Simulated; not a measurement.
We consider hematite (α-Fe2O3), described by PBEsol (plane waves, PAW).

Run with plane-wave cutoff 930 eV, 8×8×8 k mesh, spin-polarised with opposed moments, scalar-relativistic PAW data made under PBE.

Computed at the level's own relaxed cell.

Elastic tensor (GPa, Voigt notation, ions relaxed):

```
  284.7   129.1   117.0     9.5     0.0     0.0
  129.1   284.7   117.0    -9.5     0.0     0.0
  117.0   117.0   276.2     0.0     0.0     0.0
    9.5    -9.5     0.0    71.2     0.0     0.0
    0.0     0.0     0.0     0.0    71.2     9.5
    0.0     0.0     0.0     0.0     9.5    77.8
```

### Question
Work out the Voigt, Reuss and Hill averages of the bulk and shear moduli, Young's modulus and Poisson's ratio from the printed constants.

### Answer
K_V = [C11 + C22 + C33 + 2(C12 + C13 + C23)]/9 = [845.6 + 2 × 363.1]/9 = 174.6 GPa. G_V = [845.6 − 363.1 + 3 × 220.2]/15 = 76.2 GPa. From the compliances S = C⁻¹, K_R = 174.5 and G_R = 74.9 GPa. Hill means: K = 174.6, G = 75.6 GPa. E = 9KG/(3K + G) = 198 GPa, ν = (3K − 2G)/(6K + 2G) = 0.31, K/G = 2.31.

Static lattice: no zero-point or thermal effects.

The program is a quantum-chemistry and plane-wave code.
